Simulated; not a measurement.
## Energy of hypothetical hcp Ga (space group No. 194, two atoms per cell) less that of α-phase Ga, by level of theory

No measured value is used here.

| level (code) | value (meV/atom) |
|---|---|
| PBE | 31 |
| PBEsol | 31 |
| PBE-D3(BJ) | 14 |
| r²SCAN | … |

Problem. Fill in the missing entries.

Solution. 
- r²SCAN, value (meV/atom): 158

Each level is taken at its own relaxed cell. The program's density-functional and Hartree–Fock values are scalar-relativistic unless marked +SOC, with PAW data made under PBE.
